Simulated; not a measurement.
# Structure relaxation of NiRu

Computed with DFT PBE, scalar-relativistic, plane waves, PAW. Cutoff 420 eV, Γ-centred k mesh, Gaussian smearing, collinear spin, first started from parallel moments.

NiRu was placed on the NaTl (B32) structure type (Fd-3m, No. 227), with Ni in place of Na, Ru in place of Tl, at a guessed volume.

```xyz
4
Lattice="0.0000 2.9696 2.9696 2.9696 0.0000 2.9696 2.9696 2.9696 0.0000" Properties=species:S:1:pos:R:3 pbc="T T T"
Ni    2.9696    2.9696    2.9696
Ni    4.4544    4.4544    4.4544
Ru    0.0000    0.0000    0.0000
Ru    1.4848    1.4848    1.4848
```

Cell and atoms relax at zero pressure; the relaxation can't lower the symmetry of the start. After a coarse first stage the cell is made exact in the group found at 0.06 Å.

The zero of energy is the elements' standard structures at the same level; no fitted shifts are applied.

**Question.** Which crystal results?

**Answer.** It keeps Fd-3m (No. 227). The result has the NaTl (B32) structure. Conventional cell: a = 5.889 Å. Ni is coordinated by 4 Ni at 2.55 Å, 4 Ru at 2.55 Å and 6 Ru at 2.94 Å; Ru has 4 Ni at 2.55 Å, 4 Ru at 2.55 Å and 6 Ni at 2.94 Å.

```
Ni Ru
1.0
     0.00000    2.94429    2.94429
     2.94429    0.00000    2.94429
     2.94429    2.94429    0.00000
Ni Ru
2 2
Direct
  0.50000 0.50000 0.50000
  0.75000 0.75000 0.75000
  0.00000 0.00000 0.00000
  0.25000 0.25000 0.25000
```

**Question.** What are its volume, energy, gap and moment?

**Answer.** The volume per atom is 12.76 Å³ and the density is 10.39 g/cm³. The energy over the elements is 0.33 eV/atom, the gap on the 14×14×14 mesh is 0 eV (a metal) and the net moment per atom is 0.56 μB. The largest site moment is 0.60 μB.

The final run used a 14×14×14 mesh on its 4-atom cell and 0.10 eV smearing. For metals, differences of a few meV/atom aren't resolved. A structure relaxed within its symmetry needn't be a true minimum.

Cost: 3 runs of about 1.1 core-minutes in all, on Intel Xeon 6975P-C (Granite Rapids) (shared hosts).